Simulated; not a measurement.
We consider FeS2 (Pnnm, No. 58), described by r²SCAN0 (PAW).

Numerical settings: plane-wave cutoff 520 eV, 6×4×6 k mesh (along the axes of the cell as run), Fermi–Dirac smearing 0.01 eV, no spin polarisation, scalar-relativistic PAW data made under PBE.

Cell (relaxed at this level):

```
FeS2
1.0
    4.44555     0.00000     0.00000
    0.00000     5.45890     0.00000
    0.00000     0.00000     3.41923
Fe S
2 4
Cartesian
  2.22277   2.72945   1.70961
  0.00000   0.00000   0.00000
  1.38085   4.83206   1.70961
  3.06469   0.62685   1.70961
  3.60363   3.35630   0.00000
  0.84192   2.10261   0.00000
```

Question: Give the computed band gap, smallest direct gap on the k points sampled and direct gap at Γ.

Answer: 
* **band gap**: 3.70 eV (indirect)
* **smallest direct gap on the k points sampled**: 4.42 eV
* **direct gap at Γ**: 4.70 eV
